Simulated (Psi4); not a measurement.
# S2F2 (Difluorodisulfane) at BHLYP/6-311+G(d,p)

What is the energy change on altering one bond length of S2F2 (Difluorodisulfane) at BHLYP/6-311+G**? Input form: a Python script.

Program for the calculation: Psi4 1.11.

## (1) Starting point

S2F2: 4 atoms, total charge 0, spin state singlet. As SMILES, `FSSF`. Geometry: relaxed at PBE0-D4/def2-TZVP.

Bond lengths: F1–S2 1.631 Å, S2–S3 1.890 Å, S3–F4 1.631 Å. Angles: F1–S2–S3 108.6°, S2–S3–F4 108.6°.

## (2) Energy and forces at BHLYP/6-311+G(d,p)

Contents of f2s2.xyz:

```xyz
4
F2S2
F     -1.783750    -0.199930    -0.621590
S     -0.467670     0.764150    -0.632370
S      1.044990    -0.276390    -0.184720
F      1.206410    -0.287820     1.438680
```

Contents of calc.py:

```python
import psi4

psi4.set_memory('2200 MB')
psi4.set_num_threads(1)
psi4.core.set_output_file('output.dat', False)

with open('f2s2.xyz') as f:
    atoms = ''.join(f.readlines()[2:])
mol = psi4.geometry('0 1\n' + atoms + 'symmetry c1\nno_reorient\nno_com')

options = {'basis': '6-311+G**', 'puream': True, 'e_convergence': 1e-09, 'd_convergence': 1e-08, 'scf_type': 'pk', 'dft_radial_points': 99, 'dft_spherical_points': 590}
psi4.set_options(options)

e_tot, wfn = psi4.gradient("BHHLYP", molecule=mol, return_wfn=True)
psi4.oeprop(wfn, "MULLIKEN_CHARGES", "QUADRUPOLE", "DIPOLE", title="BHHLYP")
print('gradient / Eh bohr^-1')
print(e_tot.np.round(6))
print(f'energy = {wfn.energy():.10f} Eh')
for k, v in sorted(psi4.core.scalar_variables().items()):
    print(f'{k:45s} {v:18.10f}')
```

Started as:

```
python calc.py
```

output.dat:

```text
[...]
  Running in c1 symmetry.
[...]
  Nuclear repulsion =  230.128319113788450
[...]
  Multiplicity = 1
[...]
  Nalpha       = 25
  Nbeta        = 25
[...]
    Number of basis functions: 104
[...]
   @RKS iter   1:  -995.92704303574453   -7.64683e-02   5.33320e-03 DIIS/ADIIS
[...]
   @RKS iter  12:  -996.00327299113678    0.00000e+00   1.90293e-09 DIIS
[...]
  @RKS Final Energy:  -996.00327299113678
   => Energetics <=
    Nuclear Repulsion Energy =            230.1283191137884501
    One-Electron Energy =               -1835.5639340156162689
    Two-Electron Energy =                 646.6313482850844139
    DFT Exchange-Correlation Energy =     -37.1990063743933703
    Empirical Dispersion Energy =           0.0000000000000000
    VV10 Nonlocal Energy =                  0.0000000000000000
    Total Energy =                       -996.0032729911367824
[...]
  -Total Gradient:
     Atom            X                  Y                   Z
    ------   -----------------  -----------------  -----------------
       1        0.005521756483     0.007296001783    -0.000676953130
       2        0.008377766035    -0.019825508884     0.003008416914
       3       -0.015173054710     0.014083987582     0.006612132600
       4        0.001281360478    -0.001547869993    -0.008954671794
[...]
 Multipole Moments:
 ------------------------------------------------------------------------------------
     Multipole            Electronic (a.u.)      Nuclear  (a.u.)        Total (a.u.)
 ------------------------------------------------------------------------------------
 L = 1.  Multiply by 2.5417464519 to convert [e a0] to [Debye]
 Dipole X            :         -7.2398452            7.6364967            0.3966515
 Dipole Y            :         -6.1171997            6.4522998            0.3351001
 Dipole Z            :         10.2471784          -10.8085342           -0.5613558
 Magnitude           :                                                    0.7646861
 L = 2.  Multiply by 1.3450342976 to convert [e a0^2] to [Debye ang]
 Quadrupole XX       :       -251.9304503          223.9279469          -28.0025034
 Quadrupole XY       :         35.6078385          -36.6196670           -1.0118285
[...]
  Mulliken Charges: (a.u.)
   Center  Symbol    Alpha    Beta     Spin     Total
       1     F     4.59396  4.59396  0.00000 -0.18793
       2     S     7.90604  7.90604  0.00000  0.18792
       3     S     7.90604  7.90604  0.00000  0.18792
       4     F     4.59396  4.59396  0.00000 -0.18792
   Total alpha = 25.00000, Total beta = 25.00000, Total charge =  0.00000
```

Standard output:

```text
gradient / Eh bohr^-1
[[ 0.005522  0.007296 -0.000677]
 [ 0.008378 -0.019826  0.003008]
 [-0.015173  0.014084  0.006612]
 [ 0.001281 -0.001548 -0.008955]]
energy = -996.0032729911 Eh
CURRENT ENERGY                                   -996.0032729911
CURRENT REFERENCE ENERGY                         -996.0032729911
DD SOLVATION ENERGY                                 0.0000000000
DFT FUNCTIONAL TOTAL ENERGY                      -996.0032729911
DFT TOTAL ENERGY                                 -996.0032729911
DFT VV10 ENERGY                                     0.0000000000
DFT XC ENERGY                                     -37.1990063744
GRID ELECTRONS ALPHA                               25.0000000941
GRID ELECTRONS BETA                                25.0000000941
GRID ELECTRONS TOTAL                               50.0000001883
NUCLEAR REPULSION ENERGY                          230.1283191138
ONE-ELECTRON ENERGY                             -1835.5639340156
PCM POLARIZATION ENERGY                             0.0000000000
PE ENERGY                                           0.0000000000
SCF ITERATION ENERGY                             -996.0032729911
SCF ITERATIONS                                     12.0000000000
SCF TOTAL ENERGY                                 -996.0032729911
TWO-ELECTRON ENERGY                               646.6313482851
XC GRID RADIAL POINTS                              99.0000000000
XC GRID SPHERICAL POINTS                          590.0000000000
XC GRID TOTAL POINTS                           227371.0000000000
```

Wall time 9.6 s (1 thread of Intel Xeon 6975P-C (Granite Rapids), shared host); peak memory 0.91 GiB.

## (3) The distorted shape, same level

Contents of calc.py:

```python
import psi4

psi4.set_memory('2200 MB')
psi4.set_num_threads(1)
psi4.core.set_output_file('f2s2.out', False)

m = psi4.geometry("""
0 1
F
S 1 1.631451
S 2 1.889776 1 108.58854
F 3 2.9366 2 108.58842 1 -87.92605
units angstrom
symmetry c1
""")

psi4.set_options({
    'reference': 'rks',
    'puream': True,
    'e_convergence': 1e-09,
    'd_convergence': 1e-08,
    'scf_type': 'pk',
    'dft_radial_points': 99,
    'dft_spherical_points': 590,
})

E = psi4.gradient("bhhlyp/6-311+G**")
print('gradient / Eh bohr^-1')
print(E.np.round(6))
for k, v in sorted(psi4.core.scalar_variables().items()):
    print(f'{k:45s} {v:18.10f}')
```

Started as:

```
python calc.py
```

f2s2.out:

```text
[...]
  Running in c1 symmetry.
[...]
  Nuclear repulsion =  199.515354096628272
[...]
  Multiplicity = 1
[...]
  Nalpha       = 25
  Nbeta        = 25
[...]
    Number of basis functions: 104
[...]
   @RKS iter   1:  -995.59724502532697   -2.64115e-01   7.76105e-03 DIIS/ADIIS
[...]
   @RKS iter  20:  -995.87907203162365   -1.11413e-11   3.26651e-09 DIIS
[...]
    Orbital Energies [Eh]
    ---------------------
    Doubly Occupied:
       1A    -90.270123     2A    -90.204714     3A    -25.398181
       4A    -25.189584     5A     -8.548033     6A     -8.487110
       7A     -6.406897     8A     -6.401300     9A     -6.399381
      10A     -6.344358    11A     -6.343354    12A     -6.336395
      13A     -1.453388    14A     -1.162616    15A     -1.046593
      16A     -0.816983    17A     -0.651201    18A     -0.634882
      19A     -0.633056    20A     -0.511650    21A     -0.481729
      22A     -0.430217    23A     -0.381161    24A     -0.380495
      25A     -0.342529
[...]
  @RKS Final Energy:  -995.87907203162365
   => Energetics <=
    Nuclear Repulsion Energy =            199.5153540966282719
    One-Electron Energy =               -1773.7127535440936299
    Two-Electron Energy =                 615.4140893924985676
    DFT Exchange-Correlation Energy =     -37.0957619766568456
    Empirical Dispersion Energy =           0.0000000000000000
    VV10 Nonlocal Energy =                  0.0000000000000000
    Total Energy =                       -995.8790720316236502
[...]
 Multipole Moments:
 ------------------------------------------------------------------------------------
     Multipole            Electronic (a.u.)      Nuclear  (a.u.)        Total (a.u.)
 ------------------------------------------------------------------------------------
 L = 1.  Multiply by 2.5417464519 to convert [e a0] to [Debye]
 Dipole X            :          0.9975961            1.6733183            2.6709144
 Dipole Y            :          1.1167692            0.5530653            1.6698346
 Dipole Z            :         -0.8383228            0.8593601            0.0210373
 Magnitude           :                                                    3.1500117
[...]
  -Total Gradient:
     Atom            X                  Y                   Z
    ------   -----------------  -----------------  -----------------
       1       -0.000848327142     0.000781249613    -0.009853397162
       2        0.003469830272     0.020612168596     0.001744866044
       3        0.032488876234    -0.008111256982     0.005444414923
       4       -0.035109556248    -0.013282042412     0.002636347141
[...]
```

On the terminal:

```text
gradient / Eh bohr^-1
[[-0.000848  0.000781 -0.009853]
 [ 0.00347   0.020612  0.001745]
 [ 0.032489 -0.008111  0.005444]
 [-0.03511  -0.013282  0.002636]]
CURRENT ENERGY                                   -995.8790720316
CURRENT REFERENCE ENERGY                         -995.8790720316
DD SOLVATION ENERGY                                 0.0000000000
DFT FUNCTIONAL TOTAL ENERGY                      -995.8790720316
DFT TOTAL ENERGY                                 -995.8790720316
DFT VV10 ENERGY                                     0.0000000000
DFT XC ENERGY                                     -37.0957619767
GRID ELECTRONS ALPHA                               24.9999997434
GRID ELECTRONS BETA                                24.9999997434
GRID ELECTRONS TOTAL                               49.9999994868
NUCLEAR REPULSION ENERGY                          199.5153540966
ONE-ELECTRON ENERGY                             -1773.7127535441
PCM POLARIZATION ENERGY                             0.0000000000
PE ENERGY                                           0.0000000000
SCF ITERATION ENERGY                             -995.8790720316
SCF ITERATIONS                                     20.0000000000
SCF TOTAL ENERGY                                 -995.8790720316
TWO-ELECTRON ENERGY                               615.4140893925
XC GRID RADIAL POINTS                              99.0000000000
XC GRID SPHERICAL POINTS                          590.0000000000
XC GRID TOTAL POINTS                           228111.0000000000
```

Wall time 11 s (1 thread of Intel Xeon 6975P-C (Granite Rapids), shared host); peak memory 0.88 GiB.

## (4) Outcome

Level: BHLYP/6-311+G**.

```
                                                         quantity          value
                                        first shape: total energy  -996.00327 Eh
                                       first shape: dipole moment         1.94 D
                                         first shape: HOMO energy       -9.94 eV
                                         first shape: LUMO energy       -0.85 eV
                                       first shape: HOMO–LUMO gap        9.09 eV
                            first shape: largest force on an atom     1.118 eV/Å
                                    distorted shape: total energy  -995.87907 Eh
                                   distorted shape: dipole moment         8.01 D
                                     distorted shape: HOMO energy       -9.32 eV
                                     distorted shape: LUMO energy       -5.70 eV
                                   distorted shape: HOMO–LUMO gap        3.62 eV
                        distorted shape: largest force on an atom     1.935 eV/Å
energy change with the S3–F4 bond stretched from 1.631 to 2.937 Å       3.380 eV
```

**Reading.** One bond (distorted shape) is far stretched, which a spin-restricted single reference describes badly; a broken-symmetry solution may lie lower. With the S3–F4 bond stretched from 1.631 to 2.937 Å the energy rises by 3.38 eV (78 kcal/mol). The first shape isn't relaxed at this level, so the change isn't measured from a minimum. A restricted reference can't describe the breaking bond well at this length. The largest force (first shape) is 1.12 eV/Å: the shape isn't a stationary point for this species at this level. Mulliken charges (first shape) run from -0.19 on F1 to +0.19 on S2; in a basis this large or diffuse they mean little.
